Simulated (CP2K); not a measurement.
# UPBE/TZV2P-MOLOPT-PBE-GTH (core potential) run of BH2O (SMILES [BH]O)

Aim: the vertical doublet–quartet gap of BH2O at UPBE/TZV2P-MOLOPT-PBE-GTH (core potential), from 2 runs. 

The results are computed with CP2K 2026.2.

1 further run of the same task is left out (set aside as unsound or not needed).

**1. The molecule**

The species is BH2O (4 atoms), meant as a doublet with charge 0. As SMILES, `[BH]O`. Geometry: relaxed at PBE0-D4/def2-TZVP.

Bond lengths: B1–O2 1.333 Å, B1–H3 1.201 Å, O2–H4 0.961 Å. Angles: B1–O2–H4 114.6°, O2–B1–H3 121.0°.

**2. A single-point energy at UPBE/TZV2P-MOLOPT-PBE-GTH (core potential)**

gas.inp reads:

```
&FORCE_EVAL
  METHOD QUICKSTEP
  &DFT
    BASIS_SET_FILE_NAME BASIS_MOLOPT_UZH
    POTENTIAL_FILE_NAME POTENTIAL_UZH
    MULTIPLICITY 2
    UKS T
    ! Quickstep
    &QS
      METHOD GPW
      EPS_DEFAULT 1.0E-10
    &END
    ! real-space grids
    &MGRID
      CUTOFF 400
      REL_CUTOFF 50
      NGRIDS 4
    &END
    ! isolated system
    &POISSON
      PERIODIC NONE
      POISSON_SOLVER MULTIPOLE
    &END
    &SCF
      SCF_GUESS ATOMIC
      EPS_SCF 1.0E-06
      MAX_SCF 40
      &OT
        MINIMIZER CG
        PRECONDITIONER FULL_ALL
      &END
      &OUTER_SCF
        EPS_SCF 1.0E-06
        MAX_SCF 5
      &END
    &END
    ! functional
    &XC
      &XC_FUNCTIONAL PBE
      &END
    &END
    &PRINT
      &MOMENTS
        PERIODIC F
        REFERENCE COM
        MAX_MOMENT 1
      &END
      &MO_CUBES
        NLUMO 3
        NHOMO -1
        WRITE_CUBE F
      &END
      &HIRSHFELD OFF
      &END
    &END
  &END
  ! structure
  &SUBSYS
    ! vacuum box
    &CELL
      ABC 9.1 8.9 8
      PERIODIC NONE
    &END
    &COORD
      B     -0.006100    -0.485500     0.388300
      O      0.119700     0.544500    -0.448600
      H     -1.064200    -1.032400     0.540300
      H      1.006100     0.913200    -0.500300
    &END
    &TOPOLOGY
      &CENTER_COORDINATES
      &END
    &END
    &KIND B
      BASIS_SET TZV2P-MOLOPT-PBE-GTH-q3
      POTENTIAL GTH-PBE-q3
    &END
    &KIND O
      BASIS_SET TZV2P-MOLOPT-PBE-GTH-q6
      POTENTIAL GTH-PBE-q6
    &END
    &KIND H
      BASIS_SET TZV2P-MOLOPT-PBE-GTH-q1
      POTENTIAL GTH-PBE-q1
    &END
  &END
&END
&GLOBAL
  PROJECT gas
  RUN_TYPE ENERGY
  PRINT_LEVEL MEDIUM
&END
```

Run with:

```bash
OMP_NUM_THREADS=1 cp2k.psmp -i gas.inp > gas.out 2>&1
```

Standard output:

```text
CP2K| version string:                                       CP2K version 2026.2
[...]
 GLOBAL| Method name                                                        CP2K
[...]
 GLOBAL| Run type                                                         ENERGY
[...]
 DFT| Spin unrestricted (spin-polarized) Kohn-Sham calculation               UKS
 DFT| Multiplicity                                                             2
[...]
 DFT| Charge                                                                   0
[...]
 FUNCTIONAL| PBE:
 QS| Method:                                                                 GPW
[...]
 QS| Density cutoff [a.u.]:                                                200.0
[...]
 QS| Relative density cutoff [a.u.]:                                        25.0
[...]
                             - Atoms:                                          4
[...]
                             - Spherical basis functions:                     86
[...]
 Number of electrons:                                                          6
[...]
     1 OT CG       0.15E+00    2.1     0.09104349       -19.0220336106 -1.90E+01
[...]
    24 OT CG       0.24E+00    2.3     0.00000082       -19.9882060902 -2.43E-10
  *** SCF run converged in    24 steps ***
[...]
  Overlap energy of the core charge distribution:               0.00000292656961
  Self energy of the core charge distribution:                -50.40867645555392
  Core Hamiltonian energy:                                     14.87717927082797
  Hartree energy:                                              20.78425365615391
  Exchange-correlation energy:                                 -5.24096548815528
  Total energy:                                               -19.98820609015770
[...]
                     Mulliken Population Analysis
 #  Atom  Element  Kind  Atomic population (alpha,beta) Net charge  Spin moment
       1     B        1         1.821975     0.923783     0.254242     0.898191
       2     O        2         3.170337     3.121703    -0.292040     0.048633
       3     H        3         0.539939     0.490755    -0.030693     0.049184
       4     H        3         0.467749     0.463758     0.068492     0.003991
 # Total charge and spin        6.000000     5.000000     0.000000     1.000000
[...]
  Dipole moment [Debye]
    X=  0.1036348E+01 Y=  0.8807678E+00 Z= -0.4416978E+00  Total=      1.4299879
[...]
 WARNING : did not converge in ot_eigensolver
 number of iterations          299  exceeded maximum
 current gradient / target gradient   8.7476851532984580E-004  /    1.0000000000000001E-005
[...]
 WARNING : did not converge in ot_eigensolver
 number of iterations          299  exceeded maximum
 current gradient / target gradient   4.8939651713207361E-004  /    1.0000000000000001E-005
[...]
 HOMO - LUMO gap [eV] :    7.637665
 ENERGY| Total FORCE_EVAL ( QS ) energy [hartree]            -19.988206090157703
[...]
```

Wall time 92 s (1 thread of Intel Xeon Platinum 8259CL at 2.50GHz (Skylake/Cascade Lake), shared host); peak memory 0.78 GiB.

**3. The quartet**

molecule.inp reads:

```
&FORCE_EVAL
 METHOD Quickstep
 &DFT
  BASIS_SET_FILE_NAME BASIS_MOLOPT_UZH
  POTENTIAL_FILE_NAME POTENTIAL_UZH
  MULTIPLICITY 4
  SPIN_POLARIZED T
  &QS
   METHOD GPW
   EPS_DEFAULT 1.0E-10
  &END QS
  &MGRID
   CUTOFF 400
   REL_CUTOFF 50
   NGRIDS 4
  &END MGRID
  &POISSON
   PERIODIC NONE
   POISSON_SOLVER MULTIPOLE
  &END POISSON
  &SCF
   SCF_GUESS ATOMIC
   EPS_SCF 1.0E-06
   MAX_SCF 30
   &OT
    MINIMIZER DIIS
    PRECONDITIONER FULL_SINGLE_INVERSE
   &END OT
   &OUTER_SCF
    EPS_SCF 1.0E-06
    MAX_SCF 8
   &END OUTER_SCF
  &END SCF
  &XC
   &XC_FUNCTIONAL PBE
   &END XC_FUNCTIONAL
  &END XC
  &PRINT
   &MOMENTS
    PERIODIC F
    REFERENCE COM
    MAX_MOMENT 1
   &END MOMENTS
   &MO_CUBES
    NLUMO 3
    NHOMO -1
    WRITE_CUBE F
   &END MO_CUBES
   &HIRSHFELD OFF
   &END HIRSHFELD
  &END PRINT
 &END DFT
 &SUBSYS
  &CELL
   ABC 9.1 8.9 8
   PERIODIC NONE
  &END CELL
  &COORD
   B     -0.006100    -0.485500     0.388300
   O      0.119700     0.544500    -0.448600
   H     -1.064200    -1.032400     0.540300
   H      1.006100     0.913200    -0.500300
  &END COORD
  &TOPOLOGY
   &CENTER_COORDINATES
   &END CENTER_COORDINATES
  &END TOPOLOGY
  &KIND B
   BASIS_SET TZV2P-MOLOPT-PBE-GTH-q3
   POTENTIAL GTH-PBE-q3
  &END KIND
  &KIND O
   BASIS_SET TZV2P-MOLOPT-PBE-GTH-q6
   POTENTIAL GTH-PBE-q6
  &END KIND
  &KIND H
   BASIS_SET TZV2P-MOLOPT-PBE-GTH-q1
   POTENTIAL GTH-PBE-q1
  &END KIND
 &END SUBSYS
&END FORCE_EVAL

&GLOBAL
 PROJECT molecule
 RUN_TYPE ENERGY
 PRINT_LEVEL MEDIUM
&END GLOBAL
```

Run with:

```bash
OMP_NUM_THREADS=1 cp2k.psmp molecule.inp > molecule.out
```

Standard output:

```text
CP2K| version string:                                       CP2K version 2026.2
[...]
 GLOBAL| Method name                                                        CP2K
[...]
 GLOBAL| Run type                                                         ENERGY
[...]
 DFT| Spin unrestricted (spin-polarized) Kohn-Sham calculation               UKS
 DFT| Multiplicity                                                             4
[...]
 DFT| Charge                                                                   0
[...]
 FUNCTIONAL| PBE:
 QS| Method:                                                                 GPW
[...]
 QS| Density cutoff [a.u.]:                                                200.0
[...]
 QS| Relative density cutoff [a.u.]:                                        25.0
[...]
                             - Atoms:                                          4
[...]
                             - Spherical basis functions:                     86
[...]
 Number of electrons:                                                          7
[...]
     1 OT DIIS     0.80E-01    2.1     0.09954391       -18.7651892519 -1.88E+01
[...]
    19 OT DIIS     0.80E-01    2.3     0.00000074       -19.7243966459 -2.27E-10
  *** SCF run converged in    19 steps ***
[...]
  Overlap energy of the core charge distribution:               0.00000292656961
  Self energy of the core charge distribution:                -50.40867645555392
  Core Hamiltonian energy:                                     15.08400597599913
  Hartree energy:                                              20.82838458708129
  Exchange-correlation energy:                                 -5.22811368000122
  Total energy:                                               -19.72439664590511
[...]
                     Mulliken Population Analysis
 #  Atom  Element  Kind  Atomic population (alpha,beta) Net charge  Spin moment
       1     B        1         2.608139     0.486213    -0.094352     2.121926
       2     O        2         3.325895     2.793913    -0.119808     0.531982
       3     H        3         0.612263     0.282647     0.105091     0.329616
       4     H        3         0.453704     0.437227     0.109069     0.016477
 # Total charge and spin        7.000000     4.000000     0.000000     3.000000
[...]
  Dipole moment [Debye]
    X=  0.5876759E+00 Y=  0.1572033E+01 Z= -0.1479353E+01  Total=      2.2372157
[...]
 HOMO - LUMO gap [eV] :    0.122682
 ENERGY| Total FORCE_EVAL ( QS ) energy [hartree]            -19.724396645905109
[...]
```

Wall time 1.9 min (1 thread of Intel Xeon Platinum 8259CL at 2.50GHz (Skylake/Cascade Lake), shared host); peak memory 0.78 GiB.

**4. Summary of results**

At UPBE/TZV2P-MOLOPT-PBE-GTH (core potential):

| quantity | value |
| --- | --- |
| doublet: total energy | -19.98821 Eh |
| doublet: dipole moment | 1.43 D |
| doublet: HOMO energy (highest over α and β) | -4.36 eV |
| doublet: LUMO energy (lowest over α and β) | -1.74 eV |
| doublet: ⟨S²⟩ | 0.753 |
| quartet: total energy | -19.72440 Eh |
| quartet: dipole moment | 2.24 D |
| quartet: HOMO energy (highest over α and β) | -2.65 eV |
| quartet: ⟨S²⟩ | 3.754 |
| vertical energy of the quartet above the doublet | 7.179 eV |

In words: At this shape the quartet lies 7.18 eV (166 kcal/mol) above the doublet.
